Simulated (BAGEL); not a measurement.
**HF/6-31G(d) (density fitting with cc-pvqz-jkfit, spherical functions) run of C6H12 (2-hexene)**

What is the vertical singlet–triplet gap of C6H12 (2-hexene) at HF/6-31G* (density fitting with cc-pvqz-jkfit, spherical functions)? 

Program for the calculation: BAGEL 1.2.2.

2 further runs of the same task are left out: 2 set aside as unsound or not needed. Runs told in other sessions of the task aren't counted.

## 1. The system as given

C6H12: 18 atoms, total charge 0, spin state singlet. As SMILES, `C/C=C/CCC`. The coordinates come from a PBE0-D4/def2-TZVP relaxation. This is one conformer, not always the lowest.

Some bond lengths: C1–C2 1.490 Å, C2–C3 1.327 Å, C3–C4 1.492 Å, C4–C5 1.529 Å, C5–C6 1.518 Å, C1–H7 1.095 Å, C1–H8 1.095 Å, C1–H9 1.092 Å, C2–H10 1.090 Å, C3–H11 1.091 Å, C4–H12 1.097 Å, C4–H13 1.096 Å, C5–H14 1.096 Å, C5–H15 1.095 Å, C6–H16 1.092 Å, C6–H17 1.094 Å. Some angles: C1–C2–C3 125.2°, C2–C3–C4 125.5°, C3–C4–C5 113.1°, C4–C5–C6 113.2°, C1–C2–H10 116.5°, C3–C2–H10 118.4°, C2–C1–H7 111.2°, C2–C1–H8 111.2°, C2–C1–H9 111.4°, C2–C3–H11 118.5°.

## 2. The energy at HF/6-31G(d) (density fitting with cc-pvqz-jkfit, spherical functions)

Input file calc.json:

```json
{ "bagel": [

{
  "title": "molecule",
  "basis": "6-31gs.json",
  "df_basis": "cc-pvqz-jkfit",
  "angstrom": true,
  "geometry": [
    { "atom": "C", "xyz": [       0.412050,       0.111350,       2.861110 ] },
    { "atom": "C", "xyz": [      -0.081900,      -0.438840,       1.567480 ] },
    { "atom": "C", "xyz": [       0.618590,      -0.491420,       0.441260 ] },
    { "atom": "C", "xyz": [       0.128830,      -1.036190,      -0.858780 ] },
    { "atom": "C", "xyz": [       0.117770,       0.003760,      -1.980020 ] },
    { "atom": "C", "xyz": [      -0.865880,       1.134620,      -1.736550 ] },
    { "atom": "H", "xyz": [      -0.217960,       0.937310,       3.206890 ] },
    { "atom": "H", "xyz": [       0.390590,      -0.648380,       3.649210 ] },
    { "atom": "H", "xyz": [       1.436320,       0.479150,       2.772140 ] },
    { "atom": "H", "xyz": [      -1.099940,      -0.827630,       1.562460 ] },
    { "atom": "H", "xyz": [       1.636260,      -0.097790,       0.441870 ] },
    { "atom": "H", "xyz": [       0.770340,      -1.871950,      -1.164020 ] },
    { "atom": "H", "xyz": [      -0.879020,      -1.445610,      -0.727530 ] },
    { "atom": "H", "xyz": [       1.128240,       0.411850,      -2.098470 ] },
    { "atom": "H", "xyz": [      -0.120870,      -0.496920,      -2.923930 ] },
    { "atom": "H", "xyz": [      -0.638990,       1.662080,      -0.807120 ] },
    { "atom": "H", "xyz": [      -1.887830,       0.752700,      -1.654620 ] },
    { "atom": "H", "xyz": [      -0.846590,       1.861910,      -2.551410 ] }
  ]
},

{
  "title": "hf"
},

{
  "title": "print",
  "file": "orbitals.molden",
  "orbitals": true
}

]}
```

The basis set 6-31G* is read from a file made from the Basis Set Exchange's data (not shown).

Run with:

```sh
$ BAGEL_NUM_THREADS=1 BAGEL calc.json > calc.out
```

Log:

```text
* using 1 threads per process

  ===============================================================
  ===============================================================

  *** Geometry ***

  { "atom" : "C", "xyz" : [      0.778662,      0.210421,      5.406714 ] },
  { "atom" : "C", "xyz" : [     -0.154769,     -0.829287,      2.962108 ] },
  { "atom" : "C", "xyz" : [      1.168966,     -0.928649,      0.833861 ] },
  { "atom" : "C", "xyz" : [      0.243453,     -1.958115,     -1.622859 ] },
  { "atom" : "C", "xyz" : [      0.222553,      0.007105,     -3.741696 ] },
  { "atom" : "C", "xyz" : [     -1.636276,      2.144121,     -3.281604 ] },
  { "atom" : "H", "xyz" : [     -0.411885,      1.771259,      6.060144 ] },
  { "atom" : "H", "xyz" : [      0.738108,     -1.225261,      6.896007 ] },
  { "atom" : "H", "xyz" : [      2.714251,      0.905462,      5.238585 ] },
  { "atom" : "H", "xyz" : [     -2.078585,     -1.563994,      2.952621 ] },
  { "atom" : "H", "xyz" : [      3.092083,     -0.184796,      0.835013 ] },
  { "atom" : "H", "xyz" : [      1.455732,     -3.537473,     -2.199679 ] },
  { "atom" : "H", "xyz" : [     -1.661107,     -2.731807,     -1.374832 ] },
  { "atom" : "H", "xyz" : [      2.132065,      0.778284,     -3.965534 ] },
  { "atom" : "H", "xyz" : [     -0.228411,     -0.939043,     -5.525427 ] },
  { "atom" : "H", "xyz" : [     -1.207516,      3.140876,     -1.525236 ] },
  { "atom" : "H", "xyz" : [     -3.567482,      1.422397,     -3.126779 ] },
  { "atom" : "H", "xyz" : [     -1.599823,      3.518500,     -4.821466 ] },

  Number of auxiliary basis functions:     1248

  Since a DF basis is specified, we compute 2- and 3-index integrals:
    o Being stored without compression. Storage requirement is 0.116 GB

  Number of basis functions:      108
  Number of electrons      :       48

    * METHOD: MOLECULE                             2.64

  *** RHF ***

  === Nuclear Repulsion ===
   232.5798913692

      * DIIS with orbital gradients will be used.

  === RHF iteration (6-31gs.json) ===
      0       -234.00796136          0.01325353           0.42
      1       -234.15780506          0.00442413           0.41
      2       -234.17533407          0.00145949           0.41
      3       -234.17725805          0.00018005           0.41
      4       -234.17728786          0.00006345           0.41
      5       -234.17729229          0.00001484           0.41
      6       -234.17729252          0.00000471           0.41
      7       -234.17729255          0.00000131           0.41
      8       -234.17729255          0.00000040           0.41
      9       -234.17729255          0.00000016           0.41
     10       -234.17729255          0.00000005           0.41
     11       -234.17729255          0.00000003           0.41
     12       -234.17729255          0.00000001           0.41
    * SCF iteration converged.

    * Permanent dipole moment:
           (   -0.010722,     0.007187,    -0.017440) a.u.

    * METHOD: HF                                   6.19

    * METHOD: PRINT                                0.03

  ===============================================================
```

It took 9.3 s on 1 thread of Arm Neoverse V1, shared host; peak memory 0.37 GiB.

## 3. The triplet at the same level

Input file input.json:

```json
{ "bagel" : [

{
  "title" : "molecule",
  "basis" : "6-31gs.json",
  "df_basis" : "cc-pvqz-jkfit",
  "angstrom" : true,
  "geometry" : [
    { "atom" : "C", "xyz" : [    0.412050,    0.111350,    2.861110 ] },
    { "atom" : "C", "xyz" : [   -0.081900,   -0.438840,    1.567480 ] },
    { "atom" : "C", "xyz" : [    0.618590,   -0.491420,    0.441260 ] },
    { "atom" : "C", "xyz" : [    0.128830,   -1.036190,   -0.858780 ] },
    { "atom" : "C", "xyz" : [    0.117770,    0.003760,   -1.980020 ] },
    { "atom" : "C", "xyz" : [   -0.865880,    1.134620,   -1.736550 ] },
    { "atom" : "H", "xyz" : [   -0.217960,    0.937310,    3.206890 ] },
    { "atom" : "H", "xyz" : [    0.390590,   -0.648380,    3.649210 ] },
    { "atom" : "H", "xyz" : [    1.436320,    0.479150,    2.772140 ] },
    { "atom" : "H", "xyz" : [   -1.099940,   -0.827630,    1.562460 ] },
    { "atom" : "H", "xyz" : [    1.636260,   -0.097790,    0.441870 ] },
    { "atom" : "H", "xyz" : [    0.770340,   -1.871950,   -1.164020 ] },
    { "atom" : "H", "xyz" : [   -0.879020,   -1.445610,   -0.727530 ] },
    { "atom" : "H", "xyz" : [    1.128240,    0.411850,   -2.098470 ] },
    { "atom" : "H", "xyz" : [   -0.120870,   -0.496920,   -2.923930 ] },
    { "atom" : "H", "xyz" : [   -0.638990,    1.662080,   -0.807120 ] },
    { "atom" : "H", "xyz" : [   -1.887830,    0.752700,   -1.654620 ] },
    { "atom" : "H", "xyz" : [   -0.846590,    1.861910,   -2.551410 ] }
  ]
},
{
  "title" : "uhf",
  "nopen" : 2
},
{
  "title" : "print",
  "file" : "orbitals.molden",
  "orbitals" : true
}

]}
```

The basis set 6-31G* is read from a file made from the Basis Set Exchange's data (not shown).

Run with:

```sh
$ BAGEL_NUM_THREADS=1 BAGEL input.json > input.out
```

Log:

```text
* using 1 threads per process

  ===============================================================
  ===============================================================

  *** Geometry ***

  { "atom" : "C", "xyz" : [      0.778662,      0.210421,      5.406714 ] },
  { "atom" : "C", "xyz" : [     -0.154769,     -0.829287,      2.962108 ] },
  { "atom" : "C", "xyz" : [      1.168966,     -0.928649,      0.833861 ] },
  { "atom" : "C", "xyz" : [      0.243453,     -1.958115,     -1.622859 ] },
  { "atom" : "C", "xyz" : [      0.222553,      0.007105,     -3.741696 ] },
  { "atom" : "C", "xyz" : [     -1.636276,      2.144121,     -3.281604 ] },
  { "atom" : "H", "xyz" : [     -0.411885,      1.771259,      6.060144 ] },
  { "atom" : "H", "xyz" : [      0.738108,     -1.225261,      6.896007 ] },
  { "atom" : "H", "xyz" : [      2.714251,      0.905462,      5.238585 ] },
  { "atom" : "H", "xyz" : [     -2.078585,     -1.563994,      2.952621 ] },
  { "atom" : "H", "xyz" : [      3.092083,     -0.184796,      0.835013 ] },
  { "atom" : "H", "xyz" : [      1.455732,     -3.537473,     -2.199679 ] },
  { "atom" : "H", "xyz" : [     -1.661107,     -2.731807,     -1.374832 ] },
  { "atom" : "H", "xyz" : [      2.132065,      0.778284,     -3.965534 ] },
  { "atom" : "H", "xyz" : [     -0.228411,     -0.939043,     -5.525427 ] },
  { "atom" : "H", "xyz" : [     -1.207516,      3.140876,     -1.525236 ] },
  { "atom" : "H", "xyz" : [     -3.567482,      1.422397,     -3.126779 ] },
  { "atom" : "H", "xyz" : [     -1.599823,      3.518500,     -4.821466 ] },

  Number of auxiliary basis functions:     1248

  Since a DF basis is specified, we compute 2- and 3-index integrals:
    o Being stored without compression. Storage requirement is 0.116 GB

  Number of basis functions:      108
  Number of electrons      :       48

    * METHOD: MOLECULE                             2.66

  *** Open-shell HF ***

  === Nuclear Repulsion ===
   232.5798913692

      * DIIS with orbital gradients will be used.

  === UHF iteration (6-31gs.json) ===
      0       -233.83276658          0.02646461           0.82
      1       -234.01383648          0.00914770           0.80
      2       -234.04003804          0.00404785           0.80
      3       -234.04475098          0.00110395           0.80
      4       -234.04600207          0.00023410           0.80
      5       -234.04611706          0.00009013           0.80
      6       -234.04614223          0.00001896           0.80
      7       -234.04614792          0.00000977           0.81
      8       -234.04615019          0.00000418           0.81
      9       -234.04615055          0.00000158           0.81
     10       -234.04615057          0.00000061           0.81
     11       -234.04615057          0.00000025           0.81
     12       -234.04615058          0.00000011           0.81
     13       -234.04615058          0.00000005           0.81
     14       -234.04615058          0.00000002           0.81
     15       -234.04615058          0.00000001           0.81
     16       -234.04615058          0.00000001           0.81
    * SCF iteration converged.

    * S^2 (UHF) is 2.0227

    * Permanent dipole moment:
           (   -0.013458,     0.003937,    -0.006126) a.u.

    * METHOD: UHF                                 14.52

    * METHOD: PRINT                                0.03

  ===============================================================
```

It took 17 s on 1 thread of Arm Neoverse V1, shared host; peak memory 0.37 GiB.

## 4. Results

At HF/6-31G* (density fitting with cc-pvqz-jkfit, spherical functions):

| quantity | value |
| --- | --- |
| singlet: total energy | -234.17729 Eh |
| singlet: dipole moment | 0.06 D |
| singlet: HOMO energy | -9.20 eV |
| singlet: LUMO energy | 5.22 eV |
| singlet: HOMO–LUMO gap | 14.42 eV |
| triplet: total energy | -234.04615 Eh |
| triplet: dipole moment | 0.04 D |
| triplet: ⟨S²⟩ | 2.023 |
| vertical energy of the triplet above the singlet | 3.569 eV |

At this shape the triplet lies 3.57 eV (82 kcal/mol) above the singlet.
